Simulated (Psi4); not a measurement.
**One shape, several levels: CHClF2 (difluorochloromethane)**

Aim: a comparison of 4 runs (HF/3-21G, MP2/def2-SVP, CEPA(0)/DZ, A-CCSD(T)/cc-pVDZ) of CHClF2 (difluorochloromethane). 

The results are computed with Psi4 1.11.

## Step 1: The molecule

CHClF2: 5 atoms, total charge 0, spin state singlet. SMILES: `FC(F)Cl`. The coordinates come from a PBE0-D4/def2-TZVP relaxation.

Bond lengths: F1–C2 1.334 Å, C2–F3 1.334 Å, C2–Cl4 1.763 Å, C2–H5 1.090 Å. Angles: F1–C2–F3 108.3°, F1–C2–Cl4 109.7°, F3–C2–Cl4 109.7°, F1–C2–H5 110.0°, F3–C2–H5 110.0°, Cl4–C2–H5 109.0°.

## Step 2: The energy at HF/3-21G (run 1)

chclf2.inp reads:

```
memory 1600 MB

molecule m {
  F
  C 1 r2
  F 2 r3 1 a3
  Cl 2 r4 3 a4 1 d4
  H 2 r5 3 a5 1 d5

  r2 = 1.334434
  r3 = 1.334319
  a3 = 108.25988
  r4 = 1.762875
  a4 = 109.74064
  d4 = -119.74614
  r5 = 1.090422
  a5 = 110.03349
  d5 = 120.27493
  symmetry c1
}

set globals {
  reference rhf
  puream true
  e_convergence 1e-09
  d_convergence 1e-08
  scf_type pk
}

result, w = energy('scf/3-21G', return_wfn=True)
```

The run is started by

```
$ psi4 chclf2.inp chclf2.out -n 1
```

chclf2.out:

```text
[...]
  Running in c1 symmetry.
[...]
  Nuclear repulsion =  168.406760218240407
[...]
  Multiplicity = 1
[...]
  Nalpha       = 21
  Nbeta        = 21
[...]
    Number of basis functions: 42
[...]
   @RHF iter   1:  -693.21159585362568   -2.99937e-01   1.02573e-02 ADIIS/DIIS
[...]
   @RHF iter  11:  -693.31061421551840   -4.54747e-13   2.91034e-09 DIIS
[...]
    Orbital Energies [Eh]
    ---------------------
    Doubly Occupied:
       1A   -104.126214     2A    -26.217383     3A    -26.216694
       4A    -11.443629     5A    -10.526662     6A     -7.990542
       7A     -7.985454     8A     -7.985426     9A     -1.707947
      10A     -1.634090    11A     -1.180836    12A     -0.947500
      13A     -0.821766    14A     -0.782674    15A     -0.765912
      16A     -0.683227    17A     -0.647731    18A     -0.637085
      19A     -0.540802    20A     -0.494051    21A     -0.489334
[...]
  @RHF Final Energy:  -693.31061421551840
   => Energetics <=
    Nuclear Repulsion Energy =            168.4067602182404073
    One-Electron Energy =               -1295.7848298369867734
    Two-Electron Energy =                 434.0674554032279957
    Total Energy =                       -693.3106142155183989
[...]
 Multipole Moments:
 ------------------------------------------------------------------------------------
     Multipole            Electronic (a.u.)      Nuclear  (a.u.)        Total (a.u.)
 ------------------------------------------------------------------------------------
 L = 1.  Multiply by 2.5417464519 to convert [e a0] to [Debye]
 Dipole X            :          0.4381715           -1.0749168           -0.6367454
 Dipole Y            :         -0.6679392            1.0395051            0.3715659
 Dipole Z            :         -0.4827344            0.7516444            0.2689100
 Magnitude           :                                                    0.7847410
[...]
```

It took 1.2 s on 1 thread of Intel Xeon 6975P-C (Granite Rapids), shared host; peak memory 0.18 GiB.

## Step 3: A single-point energy at MP2/def2-SVP (run 2)

calc.inp reads:

```
memory 1600 MB

molecule system {
  F
  C 1 R2
  F 2 R3 1 A3
  Cl 2 R4 3 A4 1 D4
  H 2 R5 3 A5 1 D5

  R2 = 1.334434
  R3 = 1.334319
  A3 = 108.25988
  R4 = 1.762875
  A4 = 109.74064
  D4 = -119.74614
  R5 = 1.090422
  A5 = 110.03349
  D5 = 120.27493
  symmetry c1
}

set reference rhf
set puream true
set e_convergence 1e-09
set d_convergence 1e-08
set scf_type pk
set num_frozen_docc 8
set mp2_type conv

energy("mp2/def2-SVP")
print_variables()
```

The run is started by

```
$ psi4 -n 1 calc.inp calc.out
```

calc.out:

```text
[...]
  Running in c1 symmetry.
[...]
  Nuclear repulsion =  168.406760218240407
[...]
  Multiplicity = 1
[...]
  Nalpha       = 21
  Nbeta        = 21
[...]
    Number of basis functions: 65
[...]
   @RHF iter   1:  -696.39768676225492   -3.15473e-01   6.66382e-03 ADIIS/DIIS
[...]
   @RHF iter  11:  -696.48053544804986   -1.93268e-12   4.38372e-09 DIIS
[...]
    Orbital Energies [Eh]
    ---------------------
    Doubly Occupied:
       1A   -104.817052     2A    -26.335575     3A    -26.335519
       4A    -11.486490     5A    -10.581948     6A     -8.056878
       7A     -8.053191     8A     -8.053124     9A     -1.684853
      10A     -1.613806    11A     -1.159889    12A     -0.946618
      13A     -0.824179    14A     -0.802592    15A     -0.772181
      16A     -0.698884    17A     -0.663723    18A     -0.651715
      19A     -0.551518    20A     -0.485187    21A     -0.480861
[...]
  @RHF Final Energy:  -696.48053544804986
   => Energetics <=
    Nuclear Repulsion Energy =            168.4067602182404073
    One-Electron Energy =               -1299.6630240761921868
    Two-Electron Energy =                 434.7757284099020012
    Total Energy =                       -696.4805354480497499
[...]
 Multipole Moments:
 ------------------------------------------------------------------------------------
     Multipole            Electronic (a.u.)      Nuclear  (a.u.)        Total (a.u.)
 ------------------------------------------------------------------------------------
 L = 1.  Multiply by 2.5417464519 to convert [e a0] to [Debye]
 Dipole X            :          0.5846283           -1.0749168           -0.4902885
 Dipole Y            :         -0.6526278            1.0395051            0.3868773
 Dipole Z            :         -0.4716298            0.7516444            0.2800146
 Magnitude           :                                                    0.6844451
[...]
	SCS-MP2 Total Energy (a.u.)        :  -697.09472608379417
	SOS-MP2 Total Energy (a.u.)        :  -697.03747420917114
	SCSN-MP2 Total Energy (a.u.)       :  -696.78282534605967
[...]
	SOS-PI-MP2 Total Energy (a.u.)     :  -697.13029733602468
[...]
	MP2 Total Energy (a.u.)            :  -697.11640670618669
[...]
```

Run time: 1.8 s. Hardware: 1 thread of Intel Xeon 6975P-C (Granite Rapids), shared host; peak memory 0.26 GiB.

Run 3 isn't shown in full; the table further down has it.

## Step 4: A single-point energy at A-CCSD(T)/cc-pVDZ (sfX2C, density fitting, density fitting for correlation) (run 4)

chclf2.inp reads:

```
memory 1600 mb

molecule m {
  0 1
  F      0.038900    -0.568100     1.222300
  C      0.109400     0.023600     0.028300
  F      0.844200    -0.745900    -0.776900
  Cl    -1.511000     0.208900    -0.640800
  H      0.568600     1.007800     0.125800
  no_reorient
  no_com
}

set {
  basis cc-pVDZ
  scf_type df
  freeze_core true
  cc_type df
  relativistic x2c
}

e_tot, wfn = energy("a-ccsd(t)", return_wfn=True)
print_variables()
```

The run is started by

```
$ psi4 -i chclf2.inp -o chclf2.out -n 1
```

chclf2.out:

```text
[...]
  Running in c1 symmetry.
[...]
  Nuclear repulsion =  168.406744960820134
[...]
  Multiplicity = 1
[...]
  Nalpha       = 21
  Nbeta        = 21
[...]
    Number of basis functions: 65
[...]
    WARNING: The X2C and Dirac Hamiltonians have substatially different eigenvalues!
             This is probably caused by the recontraction of the basis set.
[...]
   @DF-RHF iter   1:  -698.16893199958827   -3.34797e-01   6.62152e-03 ADIIS/DIIS
[...]
   @DF-RHF iter  11:  -698.25090217077252   -3.97904e-12   5.37218e-09 DIIS
[...]
    Orbital Energies [Eh]
    ---------------------
    Doubly Occupied:
       1A   -105.257684     2A    -26.375919     3A    -26.375874
       4A    -11.492456     5A    -10.653494     6A     -8.067919
       7A     -8.064147     8A     -8.064097     9A     -1.711706
      10A     -1.643590    11A     -1.167776    12A     -0.955281
      13A     -0.819621    14A     -0.797338    15A     -0.768971
      16A     -0.693933    17A     -0.657439    18A     -0.647047
      19A     -0.547908    20A     -0.484580    21A     -0.480326
[...]
  @DF-RHF Final Energy:  -698.25090217077252
   => Energetics <=
    Nuclear Repulsion Energy =            168.4067449608201343
    One-Electron Energy =               -1301.8610858230363192
    Two-Electron Energy =                 435.2034386914436936
    Total Energy =                       -698.2509021707725196
[...]
 Multipole Moments:
 ------------------------------------------------------------------------------------
     Multipole            Electronic (a.u.)      Nuclear  (a.u.)        Total (a.u.)
 ------------------------------------------------------------------------------------
 L = 1.  Multiply by 2.5417464519 to convert [e a0] to [Debye]
 Dipole X            :         31.4398602          -31.2071262            0.2327340
 Dipole Y            :         14.0905311          -13.4648656            0.6256655
 Dipole Z            :         12.4900128          -12.4521613            0.0378514
 Magnitude           :                                                    0.6686218
[...]
	Warning: cc_lambda option is changed to TRUE
	For this residual convergence, default PCG convergence is:     1.00e-07
[...]
	DF-MP2 Total Energy (a.u.)         :  -698.89323434496941
[...]
	DF-CCSD Total Energy (a.u.)        :  -698.91641009328737
[...]
```

Run time: 6.6 s. Hardware: 1 thread of Intel Xeon 6975P-C (Granite Rapids), shared host; peak memory 0.28 GiB.

## Step 5: Overview of the runs

```tsv
run	level	frozen core orbitals	mp2 type	integrals	energy (Eh)	HOMO energy (eV)	LUMO energy (eV)	HOMO–LUMO gap (eV)	wall time
1	HF/3-21G	0	–	pk	-693.310614	-13.32	4.92	18.23	1.2 s
2	MP2/def2-SVP	8	conv	pk	-697.116407	-13.08	4.88	17.96	1.8 s
3	CEPA(0)/DZ (density fitting, Cartesian functions)	8	–	disk_df	-697.116837	-13.47	4.98	18.45	2 s
4	A-CCSD(T)/cc-pVDZ (sfX2C, density fitting, density fitting for correlation)	8	–	df	-698.930645	-13.07	4.64	17.71	6.6 s
```

## Step 6: Outcome

| quantity | value |
| --- | --- |
| run 4: total energy | -698.93064 Eh |
| run 4: HOMO energy (Hartree–Fock orbitals) | -13.07 eV |
| run 4: LUMO energy (Hartree–Fock orbitals) | 4.64 eV |
| run 4: HOMO–LUMO gap (Hartree–Fock orbitals) | 17.71 eV |
| run 4: correlation energy (8 core orbitals frozen) | -679.7 mEh |

**Reading.** Some runs of one species differ in core potentials or relativity; totals across that change don't compare. All runs together took 12 s, the longest 6.6 s.
